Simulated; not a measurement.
Spin states of BH, started from a rough parent molecule geometry. Each multiplicity (1, 3) was relaxed separately, from its own r2SCANh/def2-TZVP geometry; that of the singlet:

```xyz
2

B      0.3202     0.1426    -0.5037
H     -0.3202    -0.1426     0.5037
```

Charge 0. Energies are electronic, without zero-point terms. Runs at multiplicity 5 are not shown (unconverged, doubtful or too high), so this orders the listed states alone. The multiplicity alone is fixed; the spatial state is the one that the search reached.

**Question.** What spin state does frozen-core CCSD(T)/def2-TZVP (restricted for the singlet, unrestricted otherwise) prefer here?

**Answer.** Singlet < triplet. The singlet lies lowest; the triplet follows 30.0 kcal/mol above it.

| state | ΔE (kcal/mol) | <S²> of the reference | point group | bonding | Hessian |
|---|---|---|---|---|---|
| singlet | 0.0 | 0.00 | C∞v | same bonds | minimum |
| triplet | 30.0 | 2.00 | C∞v | same bonds | minimum |

- singlet: Bonds (Å): B1–H2 1.236.
- triplet: Bond lengths (Å): B1–H2 1.195.

singlet: The log notes that the restricted HF determinant, a minimum among restricted ones, is lowered by spin polarisation, as is common in HF with low-lying triplets, stretched bonds or diradicals.
